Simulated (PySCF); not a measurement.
**BOF (fluoro(oxo)borane): levels of theory compared**

Aim: a comparison of 6 runs (B2PLYP/STO-3G, B3LYP/STO-3G, PBE0/STO-3G, UPBE0/STO-3G, wB97X-V/STO-3G, NEVPT2(2,2)/STO-3G) of BOF (fluoro(oxo)borane). Input form: a Python script.

The calculation is run with PySCF 2.14.0.

3 further runs of the same task are left out: 3 set aside as unsound or not needed.

### Step 1. Starting point

BOF has 3 atoms, charge 0, and is taken as a singlet. As SMILES, `O=BF`. The O1–B2 distance was set to 1.809 Å, away from the relaxed value.

Bond lengths: B2–F3 1.282 Å. A long bond or contact: O1–B2 1.809 Å.

### Step 2. A single-point energy at B2PLYP/STO-3G (run 1)

File input.py:

```python
from pyscf import gto, dft, mp

mol = gto.M(
    atom=[
    ('O', (1.464514, -0.841858, 0.714907)),
    ('B', (0.020300, -0.011600, 0.009900)),
    ('F', (-1.003400, 0.576800, -0.489800)),
],
    verbose=3,
    basis='sto-3g',
    max_memory=1860,
)

calc0 = dft.RKS(mol)
calc0.xc = '0.53*HF + 0.47*B88, 0.73*LYP'
calc0.conv_tol = 1e-10
calc0.grids.level = 5
calc0.kernel()
if not calc0.converged:
    calc0 = calc0.newton().run(calc0.mo_coeff, calc0.mo_occ)

pt = mp.MP2(calc0, frozen=3).run()
e_final = calc0.e_tot + 0.27 * pt.e_corr
print('PT2 part  %.8f' % (0.27 * pt.e_corr))
print(f'total energy: {e_final:.8f} hartree')
```

On the command line:

```
$ OMP_NUM_THREADS=1 python input.py
```

Output:

```text
converged SCF energy = -196.680163751553
E(RMP2) = -196.924344286755  E_corr = -0.244180535202189
E(SCS-RMP2) = -196.915479449046  E_corr = -0.235315697493423
PT2 part  -0.06592874
total energy: -196.74609250 hartree
```

Wall time 2.2 s (1 thread of Arm Neoverse V1, shared host); peak memory 0.18 GiB.

### Step 3. A single-point energy at B3LYP/STO-3G (run 2)

File job.py:

```python
from pyscf import gto, dft

mol = gto.Mole()
mol.atom = 'O 1.464514 -0.841858 0.714907; B 0.020300 -0.011600 0.009900; F -1.003400 0.576800 -0.489800'
mol.verbose = 4
mol.basis = 'sto-3g'
mol.max_memory = 1860
mol.build()

myscf = dft.RKS(mol)
myscf.xc = 'b3lyp'
myscf.grids.level = 5
myscf.conv_tol = 1e-10
myscf.kernel()
if not myscf.converged:
    myscf = myscf.newton().run(myscf.mo_coeff, myscf.mo_occ)

e_tot = myscf.e_tot
print('Final energy', e_tot)
```

On the command line:

```
$ OMP_NUM_THREADS=1 python job.py
```

Output:

```text
PySCF version 2.14.0

[... 83 lines left out ...]
converged SCF energy = -196.977845356641
Final energy -196.97784535664056
```

It took 2.8 s on 1 thread of Arm Neoverse V1, shared host; peak memory 0.18 GiB.

Runs 3 to 5 aren't shown in full; the table further down has their settings and results.

### Step 4. A single-point energy at NEVPT2(2,2)/STO-3G (run 6)

File run.py:

```python
import numpy
from pyscf import gto, scf, mp, mcscf, mrpt

molecule = gto.M(
    atom='O 1.464514 -0.841858 0.714907; B 0.020300 -0.011600 0.009900; F -1.003400 0.576800 -0.489800',
    spin=0,
    verbose=3,
    max_memory=1860,
    basis='sto-3g',
    charge=0,
)

mf = scf.RHF(molecule)
mf.conv_tol = 1e-10
mf.kernel()
if not mf.converged:
    mf = mf.newton().run(mf.mo_coeff, mf.mo_occ)

pt = mp.MP2(scf.addons.convert_to_uhf(mf)).run()
noons, natorbs = mcscf.addons.make_natural_orbitals(pt)
print('natural occupations', numpy.round(noons[:40], 4))
cas = mcscf.CASSCF(mf, 2, 2)
cas.fix_spin_(ss=0.0)
cas.natorb = True
cas.kernel(natorbs)
e_pt2 = mrpt.NEVPT(cas).kernel()
e_tot = cas.e_tot + e_pt2
print(f'total energy: {e_tot:.8f} hartree')
```

On the command line:

```
$ OMP_NUM_THREADS=1 python run.py
```

Output:

```text
converged SCF energy = -196.096478094747
E(UMP2) = -196.201953190444  E_corr = -0.10547509569706
E(SCS-UMP2) = -196.201220379134  E_corr = -0.104742284386714
natural occupations [2.     2.     2.     1.9995 1.9956 1.9864 1.9864 1.9863 1.9832 1.9832
 1.955  0.0418 0.0344 0.0344 0.0139]
CASSCF energy = -196.122536399801
CASCI E = -196.122536399801  E(CI) = -1.19820350502985  S^2 = 0.0000000
Sr    (-1)',   E = -0.00000000002724
Si    (+1)',   E = -0.00000000031659
Sijrs (0)  ,   E = -0.05882113271038
Sijr  (+1) ,   E = -0.01212000070553
Srsi  (-1) ,   E = -0.00502520287117
Srs   (-2) ,   E = -0.00070017523716
Sij   (+2) ,   E = -0.00196818342908
Sir   (0)' ,   E = -0.02098814235575
Nevpt2 Energy = -0.099622837652885
total energy: -196.22215924 hartree
```

Wall time 1.2 s (1 thread of Arm Neoverse V1, shared host); peak memory 0.12 GiB.

### Step 5. Overview of the runs

```tsv
run	level	frozen core orbitals	follow instability	energy (Eh)	dipole moment (D) of the reference	HOMO energy (eV)	LUMO energy (eV)	wall time
1	B2PLYP/STO-3G	3	–	-196.746092	2.87	-4.27	4.37	2.2 s
2	B3LYP/STO-3G	–	–	-196.977845	2.58	-2.63	2.60	2.8 s
3	PBE0/STO-3G	–	–	-196.795169	2.62	-2.85	2.85	2.6 s
4	UPBE0/STO-3G	–	yes	-196.795169	2.62	-2.85	2.85	8.7 s
5	wB97X-V/STO-3G	–	–	-196.924092	2.78	-5.03	5.43	12 s
6	NEVPT2(2,2)/STO-3G	–	–	-196.222159	3.00	-7.39	7.30	1.2 s
```

### Step 6. Results

| quantity | value |
| --- | --- |
| run 6: total energy | -196.22216 Eh |
| run 6: dipole moment (Hartree–Fock density) | 3.00 D |
| run 6: HOMO energy (Hartree–Fock orbitals) | -7.39 eV |
| run 6: LUMO energy (Hartree–Fock orbitals) | 7.30 eV |
| run 6: HOMO–LUMO gap (Hartree–Fock orbitals) | 14.69 eV |

**Reading.** Over runs 1, 2, 3, 4, 5 the dipole moment (its size) runs from 2.58 D (B3LYP/STO-3G) to 2.87 D (B2PLYP/STO-3G). A double hybrid's value is that of its SCF part. Over runs 1, 2, 3, 4, 5 the HOMO–LUMO gap runs from 5.23 eV (B3LYP/STO-3G) to 10.46 eV (wB97X-V/STO-3G). Totals of different functionals can't be ranked against each other. In runs 1, 2, 3, 4, 5, 6 the basis is minimal, so the values are rough. All runs together took 30 s, the longest 12 s.
